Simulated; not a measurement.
`FC=C(F)F` and `FC(F)=C(F)F` differ in one atom or group.

PBE0-D4/def2-TZVP geometries, multiplicity 1.

```tsv
property	`FC=C(F)F`
LUMO energy (ωB97M-V/def2-TZVPP) / eV	2.85
ideal-gas entropy at 298 K and 1 bar (rigid rotor, harmonic PBE0-D4/def2-TZVP) / J/(mol·K)	292
zero-point energy (PBE0-D4/def2-TZVP) / kJ/mol	78.0
LUMO energy (PBE0/def2-TZVPP) / eV	0.60
HOMO energy (PBE0/def2-TZVPP) / eV	-7.56
HOMO–LUMO gap (ωB97M-V/def2-TZVPP) / eV	12.70
```

**Question.** What does the change do to each property? (Estimate.)

**Answer.** The program gave:
```
                                                                                  property  `FC(F)=C(F)F`  shift
                                                     LUMO energy (ωB97M-V/def2-TZVPP) / eV           3.21   0.36
ideal-gas entropy at 298 K and 1 bar (rigid rotor, harmonic PBE0-D4/def2-TZVP) / J/(mol·K)            298      6
                                            zero-point energy (PBE0-D4/def2-TZVP) / kJ/mol           57.8  -20.2
                                                        LUMO energy (PBE0/def2-TZVPP) / eV           0.88   0.28
                                                        HOMO energy (PBE0/def2-TZVPP) / eV          -7.53   0.03
                                                   HOMO–LUMO gap (ωB97M-V/def2-TZVPP) / eV          13.03   0.33
```

Positive LUMOs are unbound, so they and the gaps depend on the basis.

Wall times of runs on species here (6 atoms): PBE0-D4/def2-TZVPP single point (2 runs), 1.4 to 2.6 s each; B97M-V/def2-TZVPP single point (2 runs), 3.8 to 5.5 s each; wB97M-V/def2-TZVPP single point (2 runs), 4.1 to 6.5 s each; PBE0-D4/def2-TZVP relaxation (2 runs), 12 to 18 s each; PBE0-D4/def2-TZVP vibrational analysis (2 runs), 42 to 95 s each. They ran on 2 threads (processor not recorded). The program was a development build.
